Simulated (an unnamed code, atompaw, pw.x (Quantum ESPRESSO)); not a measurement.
protactinium: does the PAW (atompaw) potential hold in the solid?

- Element: protactinium
- Generator: atompaw 4.2.0.5
- Type: PAW
- Functional: PBEsol
- Relativity: scalar-relativistic
- Frozen core: [Xe] 4f14 5d10
- Valence charge: 13
- Reference configuration: 5f2 6s2 6p6 6d1 7s1.75 7p0.25
- Partial waves: 6s (bound): rc 2.00 bohr; 7s (bound): rc 3.00 bohr; 6p (bound): rc 3.00 bohr; 7p (bound): rc 3.00 bohr; 6d (bound): rc 3.00 bohr; 6d channel at 2 Ry: rc 3.00 bohr; 5f (bound): rc 1.60 bohr; 5f channel at 2.25 Ry: rc 3.00 bohr
- Local potential: ultrasoft scheme with l = 4 at 0 Ry, radius 2.35 bohr
- Core correction: smooth core density matched at 2.60 bohr
- Augmentation charge: besselshape compensation charge, radius 2.40 bohr; PAW radius 3.00 bohr; waves and projectors: custom polynom gramschmidtortho

Atomic tests: cutoffs needed: 45 Ry and 80 Ry (the cutoffs (Ry, on a coarse ladder) from which the occupation-weighted sum of valence levels, in a spherical-Bessel basis at the reference potential, stays within 10 and 1 mRy of its value at 400 Ry); ghost test: no extra level below or beside the all-electron valence levels (s, p, d, f tested) (spherical-Bessel basis up to 400 Ry, 20 bohr box); lowest eigenvalue of the overlap operator: 0.60 (f channel).

Crystal test: fcc Pa in pw.x 7.5, no spin, 12³ k-points, Fermi–Dirac smearing 0.01 Ry, cutoffs 100/900 Ry. The reference is all-electron LAPW (unnamed code) with the same functional, mesh and smearing; V0 and B0 come from Birch–Murnaghan fits to the pressures at five volumes. Errors are pseudo minus all-electron; Δ is the rms difference of the E(V) curves that follow from these fits, minima aligned, over ±6 % about the mean V0. Mesh and smearing are coarse, so the numbers serve the comparison and aren't converged zero-temperature values; the lattice is a test structure that the element need not adopt.

All-electron: a0 = 4.582 Å (V0 = 24.06 Å³/atom), B0 = 105.5 GPa.

How far does the potential miss the all-electron equation of state?

mean pressure error (GPa): -0.92. The pressure does not cross zero within the volumes sampled, so no fit is given.

```tsv
V (Å³/atom)	P all-electron (GPa)	P pseudo (GPa)
23.947	0.49	-0.67
24.577	-2.16	-3.18
25.207	-4.48	-5.39
25.837	-6.50	-7.30
26.467	-8.28	-9.00
```

At the middle volume, how do free energy and pressure move when the wave cutoff is lowered (ecutrho held at 900 Ry)?

```
cutoff (Ry)  shift of F (meV/atom)  shift of P (GPa)
         45                  +77.4             -1.05
         60                  +49.3             -0.57
         80                   +2.2             -0.09
```

The run at the middle volume (72 k-points, 14 iterations) took about 49 s on one core of a shared host (AMD EPYC 9R45 96-Core Processor, 96 threads, 376 GiB, load 9).
